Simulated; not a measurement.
hcp Zr was calculated with HSE06 (plane waves, PAW).

An unreconstructed slab of the (11-20) face, with its geometry taken from r²SCAN and not relaxed again under HSE06, has 16 atoms, two equal faces of 28.990 Å² each and an energy of -66970.0508 eV. A bulk cell of 4 atoms with the same orientation and in-plane k mesh has -16744.1237 eV. Energies are extrapolated to zero smearing.

Settings: plane-wave cutoff 500 eV, 6×6×1 k mesh (along the axes of the cell as run), Fermi–Dirac smearing 0.1 eV, scalar-relativistic PAW data made under PBE.

Worked out: γ = (E_slab − N E_bulk per atom)/2A = [-66970.0508 − 16 × (-16744.1237/4)]/(2 × 28.990) = 0.1111 eV/Å². With 16.022 J/m² per eV/Å² this is 1.78 J/m², or 3.22 eV per surface cell and face.

Note: exact exchange on metals is sensitive to the k mesh and can open a false gap; the run warned that the count of filled bands differs between k points; the run warned that its SCF threshold was loose for the stress; the run warned that its exchange threshold was loose for the stress.
